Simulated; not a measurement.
## A barrier at the coupled-cluster level

Start structure (CH₇AlO, closed shell), relaxed at PBE0-D4/def2-TZVP:

```tsv
atom	x (Å)	y (Å)	z (Å)
Al1	-0.9514	0.1327	-1.2589
H2	-0.2470	0.6860	-2.5851
H3	-1.4475	-1.3840	-1.1898
H4	-1.7522	1.1921	-0.3583
H5	1.3308	0.6978	-0.3621
O6	0.7129	-0.0174	-0.1804
C7	0.6148	-0.2671	1.2281
H8	-0.0409	-1.1287	1.3377
H9	0.1794	0.5919	1.7412
H10	1.6012	-0.5032	1.6275
```

The step: CH₄O ([CH3][OH]) + AlH₃ → CH₅AlO ([CH3][O][AlH2]) + H₂; bonds formed: H2–H5; dative contacts that become bonds: Al1–O6; bonds broken: Al1–H2, H5–O6. Basis: def2-TZVPP and def2-QZVPP; cores frozen in the correlated methods. Extrapolation: Hartree–Fock as exp(−7.88 √X), correlation as X^−2.97. Energies below are by CCSD(T) at an estimated basis limit (MP2 extrapolated from triple and quadruple zeta, plus CCSD(T) − MP2 in triple zeta).

(1) What are the electronic barrier and the energy of the step, from the start structure to the end structure? (An estimate is asked for; the value comes from the calculation.)

No T1 diagnostic of these runs exceeds 0.013.

## Answers

(1) Computed: Barrier 18.07 kcal/mol; step energy -6.27 kcal/mol (downhill); reverse barrier, their difference, 24.35 kcal/mol. Barrier and step energy count from the start structure, the reverse barrier from the end structure.

The saddle point: One imaginary mode of 1224i cm⁻¹.
```json
{"pair": "Al1–O6", "start (Å)": "1.99", "saddle (Å)": "1.85", "end (Å)": "1.69"}
{"pair": "H2–H5", "start (Å)": "2.73", "saddle (Å)": "1.04", "end (Å)": "0.75"}
{"pair": "Al1–H2", "start (Å)": "1.60", "saddle (Å)": "1.78", "end (Å)": "2.40"}
{"pair": "H5–O6", "start (Å)": "0.96", "saddle (Å)": "1.24", "end (Å)": "3.07"}
```

Zero-point energy (harmonic, PBE0-D4): ZPE is 46.52 kcal/mol at the start and 43.83 kcal/mol at the saddle, so the barrier goes from 18.07 to 15.37 kcal/mol.

First-order rate constant out of the start structure at 298 K by transition-state theory, with harmonic vibrational free energies alone and no tunnelling: ΔA‡ = 15.71 kcal/mol, so k = (kB T/h) exp(−ΔA‡/kB T) ≈ 10^1 s⁻¹ (an order of magnitude at best: rotation, the number of equivalent paths and anharmonicity are left out).

The step is the kind of ligand exchange by which a precursor binds to a hydroxyl group, or is hydrolysed, in atomic layer deposition of oxides.

Labels in which every atom is bracketed show which atoms are joined, not bond orders.

For scale, one of the runs: CCSD(T)/def2-TZVPP, 202 basis functions, launched by `dft run in.yaml --threads 2 --pin off --events-out ev --progress --plain --max-ram 4352MiB`. The run took 54 s on 2 CPU threads of an Arm Neoverse V1 (shared host), with 2.5 GiB of host memory at its peak.
